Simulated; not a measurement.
in.yaml

```yaml
crystal:
  periodic: [false, false, false]
  atoms:
    - {symbol: Na, position_ang: [1.113550, 0.000000, 1.120244]}
    - {symbol: Mg, position_ang: [-1.061529, 0.000000, -0.969228]}
    - {symbol: H, position_ang: [0.198619, 0.000000, -2.179779]}
basis:
  gaussian: {orbitals: cc-pVTZ}
magnetization: {spin_polarized: false}
correlation: {method: bccd, electrons: outside_noble_gas}
```

```sh
$ dft run in.yaml --threads 1 --pin off --events-out ev --progress --plain --max-ram 2393MiB
```

The program prints:

```
465 factors; integrals over basis functions are off by at most 1.1e-3 eV
mean field evaluation 1: about -9850.0368 eV, gradient 7.8e0 eV
mean field evaluation 2: about -9850.0518 eV, gradient 7.8e0 eV
mean field evaluation 4: about -9850.5480 eV, gradient 5.7e-1 eV
mean field evaluation 8: about -9850.5528 eV, gradient 2.5e-3 eV
mean field evaluation 16: about -9850.5467 eV, gradient 6.3e-1 eV
mean field evaluation 32: about -9843.1237 eV, gradient 7.8e0 eV
mean field evaluation 64: about -9840.8902 eV, gradient 7.4e0 eV
mean field -9850.55280127 eV, -362.0011385022 hartree, gradient 2.0e-6 eV, S^2 0.000000; 2 other end points of the search recorded, 0 dependent functions left out; unrestricted orbitals would lower it
mean field evaluation 96: about -9850.6321 eV, gradient 5.4e0 eV
determinant -9850.55280127 eV, -362.0011385022 hartree, with singles and doubles -9852.64166035 eV, -362.0779026576 hartree
determinant -9847.27062392 eV, -361.8805207094 hartree, with singles and doubles -9849.54326809 eV, -361.9640388422 hartree
10 core orbitals not correlated: weight in the atoms' cores, before any rotation towards them, 1.000 or more for the frozen orbitals, at most 0.000 for the correlated occupied ones
reference -9850.55280127 eV, -362.0011385022 hartree; 2, 2 occupied and 70, 70 virtual orbitals, 465 factors
second order -1.50875586 eV of doubles, -0.00000000 eV of singles
cycle   1  -1.98114529 eV  change   -7.4e-2 eV  update   3.4e-2
cycle   2  -1.99416361 eV  change   -1.3e-2 eV  update   1.1e-2
cycle   3  -1.99679721 eV  change   -2.6e-3 eV  update   3.8e-3
cycle   4  -1.99782188 eV  change   -1.0e-3 eV  update   1.5e-3
cycle   5  -1.99822900 eV  change   -4.1e-4 eV  update   5.4e-4
cycle   6  -1.99838669 eV  change   -1.6e-4 eV  update   2.8e-4
cycle   7  -1.99843695 eV  change   -5.0e-5 eV  update   1.4e-4
cycle   8  -1.99848216 eV  change   -4.5e-5 eV  update   7.2e-5
cycle   9  -1.99849402 eV  change   -1.2e-5 eV  update   3.3e-5
cycle  10  -1.99848903 eV  change    5.0e-6 eV  update   1.6e-5
cycle  11  -1.99848570 eV  change    3.3e-6 eV  update   8.4e-6
cycle  12  -1.99848395 eV  change    1.8e-6 eV  update   4.3e-6
Total energy: -9852.55128522 eV, -362.0745814326 hartree
```

Ran on 1 thread of Intel Xeon, shared host: 2 s wall, 0.2 GiB peak host memory.
